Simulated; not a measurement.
The input, for the program:

```yaml
crystal:
  periodic: [false, false, false]
  atoms:
    - {symbol: Si, position_ang: [0.000000, 0.000000, 0.000000]}
    - {symbol: O, position_ang: [0.000000, 0.000000, 1.713500]}
basis:
  gaussian: {orbitals: 6-31G}
total_charge: 1
magnetization: {spin_polarized: false, initial_magnetization: 3}
correlation: {method: fic_mrcisd_q_relaxed, electrons: valence, active_space: {window: {electrons: 5, orbitals: 4}}}
accuracy: high
scf: {lower_state_search: full}
```

```sh
$ dft run in.yaml --threads 1 --pin off --events-out ev --progress --plain --max-ram 2393MiB
```

Output:

```
406 factors; integrals over basis functions are off by at most 3.1e-9 eV
mean field evaluation 1: about -9880.0635 eV, gradient 3.7e1 eV
mean field evaluation 2: about -9880.1948 eV, gradient 3.6e1 eV
mean field evaluation 4: about -9884.0815 eV, gradient 7.5e0 eV
mean field evaluation 8: about -9884.4788 eV, gradient 8.2e-1 eV
mean field evaluation 16: about -9884.4864 eV, gradient 5.1e-7 eV
mean field evaluation 32: about -9884.7842 eV, gradient 2.0e-6 eV
mean field evaluation 64: about -9880.9456 eV, gradient 2.9e1 eV
mean field evaluation 96: about -9884.7842 eV, gradient 3.5e-7 eV
mean field evaluation 128: about -9884.7466 eV, gradient 2.2e0 eV
mean field evaluation 160: about -9884.3096 eV, gradient 1.3e0 eV
...
mean field -9884.78415271 eV, -363.2591174649 hartree, gradient 4.3e-8 eV, S^2 3.750000; 19 other end points of the search recorded, 0 dependent functions left out
reference -9884.78415271 eV, -363.2591174649 hartree; 12, 9 occupied and 10, 13 virtual orbitals, 406 factors
state -9884.78415271 eV, -363.2591174649 hartree
...
contracted CI cycle  10: correlation -3.32972100 eV, -0.1223649899 hartree, residual 2.73e-3 eV
contracted CI cycle  11: correlation -3.32972118 eV, -0.1223649965 hartree, residual 9.59e-4 eV
contracted CI cycle  12: correlation -3.32972121 eV, -0.1223649974 hartree, residual 3.87e-4 eV
contracted CI cycle  13: correlation -3.32972121 eV, -0.1223649976 hartree, residual 1.86e-4 eV
contracted CI cycle  14: correlation -3.32972121 eV, -0.1223649976 hartree, residual 9.36e-5 eV
contracted CI cycle  15: correlation -3.32972121 eV, -0.1223649976 hartree, residual 3.44e-5 eV
contracted CI cycle  16: correlation -3.32972121 eV, -0.1223649976 hartree, residual 1.25e-5 eV
contracted CI cycle  17: correlation -3.32972121 eV, -0.1223649976 hartree, residual 4.47e-6 eV
contracted CI cycle  18: correlation -3.32972121 eV, -0.1223649976 hartree, residual 1.45e-6 eV
contracted CI cycle  19: correlation -3.32972121 eV, -0.1223649976 hartree, residual 4.46e-7 eV
state -9884.78415271 eV, -363.2591174649 hartree; corrected -9888.39697520 eV, -363.3918862423 hartree
WARN: 1 active orbitals are nearly empty or full. The corrections depend on them more than the energy does, and are more stable in an active space without them
Total energy: -9888.39697520 eV, -363.3918862423 hartree
```

The active space holds one configuration alone, so it describes no static correlation.

Natural occupations: 2.0000 1.0000 1.0000 1.0000.

Ran on 1 thread of Intel Xeon 6975P-C, shared host: 2 s wall, 0.16 GiB peak host memory.
